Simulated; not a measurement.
Job for the program: R-wB97X-V/def2-TZVPPD on SiH4 (SMILES [SiH4]) with ghost functions, monomers drawn apart or pushed together. Files ending in .json are basis or fitting sets from the Basis Set Exchange.

Input:
```yaml
crystal:
  periodic: [false, false, false]
  atoms:
    - {symbol: Si, position_ang: [0.18319018, 0.13841816, 0.10814634]}
    - {symbol: H, position_ang: [-0.21476420, 0.16738880, -1.31923529]}
    - {symbol: H, position_ang: [-0.23661418, -1.15587201, 0.69274846]}
    - {symbol: H, position_ang: [-0.51448566, 1.23481046, 0.81859879]}
    - {symbol: H, position_ang: [1.64530193, 0.30294759, 0.22479007]}
basis:
  gaussian:
    orbitals: def2-TZVPPD.json
    ghost_atoms:
      - {symbol: C, position_ang: [-1.46077296, -0.12404951, 4.34434112]}
      - {symbol: C, position_ang: [-0.01579971, -0.04368879, 4.21101841]}
      - {symbol: N, position_ang: [1.12583406, 0.02001493, 4.09295936]}
      - {symbol: H, position_ang: [-1.89865974, 0.87162818, 4.27359912]}
      - {symbol: H, position_ang: [-1.87149841, -0.74511201, 3.54809236]}
      - {symbol: H, position_ang: [-1.72733463, -0.56033413, 5.30701213]}
hamiltonian:
  xc: {name: wB97X-V}
scf: {lower_state_search: off}
```

Output:

```
WARN dft: RAYON_NUM_THREADS=2 ignored (pool sized by the plan → 2); use --threads N
Functional definition: wB97X-V
these checks for a lower state are left out or cut short: stability, starts, cluster_reference, orbital_swaps, neighbouring_geometries, increment
integrals: 0.26 GiB planned
1196 factors; their error is unknown
integrals: 0.29 GiB planned
379 factors; integrals over basis functions are off by at most 3.8e-5 eV
mean field: 1.94 GiB planned
mean field evaluation 1: about -7941.1991 eV, gradient 5.9e0 eV
mean field evaluation 2: about -7941.3615 eV, gradient 1.4e0 eV
mean field evaluation 4: about -7941.3781 eV, gradient 2.6e-1 eV
mean field evaluation 8: about -7941.3829 eV, gradient 4.0e-3 eV
mean field -7941.38292497 eV, -291.8404396301 hartree, gradient 4.0e-6 eV, S^2 0.000000; 0 other end points of the search recorded, 0 dependent functions left out
reference -7941.38292312 eV, -291.8404395618 hartree; 9, 9 occupied and 269, 269 virtual orbitals, 1196 factors
Total energy: -7941.38292312 eV, -291.8404395618 hartree
Checks for a lower state left out: stability, starts, cluster_reference, orbital_swaps, neighbouring_geometries, increment
```

Self-consistency was reached.

Cost: around 11 core-seconds (rough).
